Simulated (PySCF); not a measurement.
Assigning NMR signals

Molfile (atoms numbered from 1):
```
C7H7F
     RDKit          3D

 15 15  0  0  0  0  0  0  0  0999 V2000
    2.6917   -1.1481    0.4719 F   0  0  0  0  0  0  0  0  0  0  0  0
    2.1988    0.1157    0.2873 C   0  0  0  0  0  0  0  0  0  0  0  0
    0.7087    0.1087    0.0910 C   0  0  0  0  0  0  0  0  0  0  0  0
    0.0242    1.3114   -0.1141 C   0  0  0  0  0  0  0  0  0  0  0  0
   -1.3557    1.3135   -0.2969 C   0  0  0  0  0  0  0  0  0  0  0  0
   -2.0676    0.1132   -0.2766 C   0  0  0  0  0  0  0  0  0  0  0  0
   -1.3890   -1.0857   -0.0725 C   0  0  0  0  0  0  0  0  0  0  0  0
   -0.0062   -1.0889    0.1107 C   0  0  0  0  0  0  0  0  0  0  0  0
    2.6978    0.5601   -0.5924 H   0  0  0  0  0  0  0  0  0  0  0  0
    2.4651    0.7267    1.1682 H   0  0  0  0  0  0  0  0  0  0  0  0
    0.5749    2.2570   -0.1312 H   0  0  0  0  0  0  0  0  0  0  0  0
   -1.8805    2.2585   -0.4562 H   0  0  0  0  0  0  0  0  0  0  0  0
   -3.1505    0.1152   -0.4202 H   0  0  0  0  0  0  0  0  0  0  0  0
   -1.9388   -2.0299   -0.0554 H   0  0  0  0  0  0  0  0  0  0  0  0
    0.5329   -2.0237    0.2711 H   0  0  0  0  0  0  0  0  0  0  0  0
  1  2  1  0
  2  3  1  0
  3  4  2  0
  4  5  1  0
  5  6  2  0
  6  7  1  0
  7  8  2  0
  8  3  1  0
  2  9  1  0
  2 10  1  0
  4 11  1  0
  5 12  1  0
  6 13  1  0
  7 14  1  0
  8 15  1  0
M  END
```

How the numbers were obtained: geometry from PBE0-D3(BJ)/def2-SVP, CAM-B3LYP/pcSseg-1 with gauge-including orbitals, J: B3LYP/pcJ-1 (spin–dipole term only in couplings to heteroatoms), in PySCF 2.14.0 with density-fitted response routines (non-relativistic Hamiltonian, one averaged value for each set of equivalent atoms, no solvent model, one computed conformer).

Chemical shifts δ = σref − σ; ¹³C, ¹H against TMS, all at this level.

**Question.** Assign these signals to the numbered atoms. ¹³C{¹H} NMR (computed): δ 148.4 (C, d, J = 16.6 Hz), 137.8 (CH), 135.9 (CH), 131.1 (CH, d, J = 11.2 Hz), 85.1 (CH2, d, J = 237.0 Hz).

**Answer.** 
```tsv
δ (ppm)	atoms	environment	reason
148.4	C3	substituted aromatic carbon	–
137.8	C5/C7	aromatic CH	the aromatic region
135.9	C6	aromatic CH	–
131.1	C4/C8	aromatic CH	–
85.1	C2	sp3 CH2 bonded to F, on an aromatic ring	deshielded by the electronegative neighbour
```

C5/C7 and C6 lie closer than the usual error of such a calculation, so a measured spectrum could show them in the other order.

**Question.** Assign these signals to the numbered atoms. ¹H NMR (300 MHz, computed): δ 7.49 (m, 2H), 7.38 (m, 2H), 7.34 (m, 1H), 5.62 (dq, J = 54.3, 1.3 Hz, 2H).

**Answer.** 
| δ (ppm) | atoms | environment | reason |
| --- | --- | --- | --- |
| 7.49 | H12/H14 | hydrogen on an aromatic CH | aromatic region |
| 7.38 | H11/H15 | hydrogen on an aromatic CH | – |
| 7.34 | H13 | hydrogen on an aromatic CH | – |
| 5.62 | H9/H10 | hydrogen on an sp3 CH2 bonded to F, on an aromatic ring | its carbon carries F, which withdraws density |

H12/H14 and H11/H15; H11/H15 and H13 lie closer than the usual error of such a calculation, so a measured spectrum could show them in the other order.

C–F couplings over four or more bonds (about 3 Hz to the para carbon of a fluoroarene) are left out. Common functionals overestimate the size of one-bond C–F couplings by tens of Hz; these are unscaled. Splittings below 1 Hz are ignored in the labels, and close J values are merged. Couplings among chemically equivalent protons are left out too, so labels in AA′BB′ or AA′XX′ sets are apparent multiplicities. Unscaled 3J(H,H) at this level run about 10 % above measured values. Shifts are as computed, not scaled to solution data. Of 1211 compounds with measured shifts, 218 miss one by over three times the rms of a fit or turn the order of signals round; such compounds aren't used in these exercises.

Wall time of the runs with 15 atoms in the input: CAM-B3LYP/pcSseg-1 NMR shielding, 24 s; B3LYP/pcJ-1 indirect spin-spin coupling, 65 s. They ran on one thread (processor not recorded). This isn't a like-for-like benchmark.
